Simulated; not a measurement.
Input file:

```yaml
crystal:
  periodic: [false, false, false]
  atoms:
    - {symbol: In, position_ang: [-0.015433, -0.009008, 0.021640]}
    - {symbol: O, position_ang: [-0.016266, -0.025151, -1.851858]}
    - {symbol: O, position_ang: [0.031698, 0.034159, 1.830218]}
basis:
  gaussian: {orbitals: def2-SVP}
magnetization: {spin_polarized: false, initial_magnetization: 1}
correlation: {method: ccsd_t, electrons: outside_noble_gas}
output: {forces: true}
```

```sh
$ dft run in.yaml --threads 1 --pin off --events-out ev --progress --plain --max-ram 2393MiB
```

Log:

```
592 factors; integrals over basis functions are off by at most 2.4e-4 eV
mean field evaluation 1: about -9209.2663 eV, gradient 4.2e1 eV
mean field evaluation 2: about -9209.3336 eV, gradient 4.3e1 eV
mean field evaluation 4: about -9214.4387 eV, gradient 1.3e1 eV
mean field evaluation 8: about -9215.2274 eV, gradient 1.0e0 eV
mean field evaluation 16: about -9215.2560 eV, gradient 2.1e-6 eV
mean field evaluation 32: about -9215.2560 eV, gradient 2.8e-2 eV
mean field evaluation 64: about -9205.8402 eV, gradient 5.7e-3 eV
mean field evaluation 96: about -9215.1337 eV, gradient 6.0e0 eV
mean field evaluation 128: about -9215.2560 eV, gradient 2.1e-4 eV
mean field evaluation 160: about -9215.2034 eV, gradient 2.1e0 eV
...
cycle  33  -11.16046498 eV  change    1.7e-9 eV  update   1.3e-8
cycle   1  -11.16046493 eV  update   1.0e-7
cycle   2  -11.16046503 eV  change   -1.1e-7 eV  update   3.9e-8
cycle   3  -11.16046500 eV  change    3.2e-8 eV  update   2.0e-8
cycle   4  -11.16046501 eV  change   -1.1e-8 eV  update   1.0e-8
cycle   5  -11.16046501 eV  change   8.3e-10 eV  update   6.9e-9
cycle   6  -11.16046501 eV  change   -3.4e-9 eV  update   4.1e-9
cycle   7  -11.16046501 eV  change   -1.7e-9 eV  update   3.6e-9
cycle   8  -11.16046502 eV  change   -1.8e-9 eV  update   2.4e-9
cycle   9  -11.16046502 eV  change   -2.1e-9 eV  update   1.9e-9
perturbative correction -0.48743899 eV, -0.0179130523 hartree
the calculation of the forces begins
Total energy: -9226.90388093 eV, -339.0824634042 hartree
Atom 0 at    -0.015433    -0.009008     0.021640 Å, force    -0.016164    -0.004970     0.557282 eV/Å
Atom 1 at    -0.016266    -0.025151    -1.851858 Å, force    -0.027399    -0.043544    -3.260480 eV/Å
Atom 2 at     0.031698     0.034159     1.830218 Å, force     0.043563     0.048514     2.703198 eV/Å
Dipole moment:    -0.023957    -0.017370    -0.371906 e Å
```

Forces (eV/Å):
```
In  -0.016 -0.005  0.557
O   -0.027 -0.044 -3.260
O    0.044  0.049  2.703
```

Ran on 1 thread of Arm Neoverse V2, shared host: 23 s wall, 0.22 GiB peak host memory.
